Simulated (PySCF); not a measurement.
Donors bound to Zr(OH)4. All species are isolated molecules in the gas phase. One relaxed conformer stands for each flexible species; it need not be the lowest. Strings in code marks are SMILES.

Level of theory: PBE-D3(BJ)/def2-TZVP // PBE-D3(BJ)/def2-SVP (PySCF 2.14.0). All candidates: neutral, multiplicity 1. 

| Property | Result |
|---|---|
| HOMO | -6.19 eV |
| HOMO–LUMO gap | 6.34 eV |

Question: Identify which member has these values.
A. [Zr(OH)4(pyridine)]
B. `CO`
C. [Zr(OH)4(O(CH3)2)]

Answer: B, `CO`. The others give [Zr(OH)4(pyridine)]: -6.20 eV, 3.93 eV; [Zr(OH)4(O(CH3)2)]: -6.38 eV, 5.77 eV
